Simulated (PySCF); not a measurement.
Consider pyrazole, `c1cn[nH]c1` (C3H4N2). Optimised structure (Å), atoms numbered from 1:
```
C     0.1697    1.0007    0.0953
C     1.2231    0.0786   -0.1016
N     0.7701   -1.1629   -0.2062
N    -0.5496   -1.0545   -0.0805
C    -0.9696    0.2188    0.1027
H     0.2313    2.0794    0.2153
H     2.2927    0.2736   -0.1710
H    -1.1193   -1.8888   -0.1281
H    -2.0220    0.4681    0.2221
```

Computed at PBE0-D3(BJ)/ma-def2-TZVP // PBE0-D3(BJ)/ma-def2-SVP with PySCF (density fitting, grid level 2). The prefix ma- adds one diffuse s and one diffuse p function on all atoms but H. Thermal corrections: PBE0-D3(BJ)/ma-def2-SVP frequencies, unscaled, ideal gas at 298.15 K and 1 bar, quasi-RRHO entropy.

(1) Rank these of its positions by gas-phase deprotonation enthalpy, most acidic first.
A. C2 (aromatic carbon)
B. C1 (aromatic carbon)
C. N4 (pyrrole-type nitrogen)
D. C5 (aromatic carbon)

(2) For C1 (aromatic carbon), what are ΔE (electronic) and ΔG(298 K) of the loss of the proton?

(3) Of those listed, which site of deprotonation is favoured in diethyl ether (IEF-PCM), and by how much?

## Answers

(1) C (1493 kJ/mol), D (1620 kJ/mol), B (1672 kJ/mol), A (1689 kJ/mol).

(2) ΔE = 1703 and ΔG = 1639 kJ/mol, beside ΔH = 1672 kJ/mol. The product is `[c-]1cn[nH]c1`.

(3) N4 (pyrrole-type nitrogen), by 123 kJ/mol over C5 (aromatic carbon); the gas phase favours the same one.

Cost: the PySCF run behind this (9 atoms in its input) took 18 min on one thread of Arm Neoverse N1, with a peak memory of 0.61 GiB. The host was shared with other jobs.
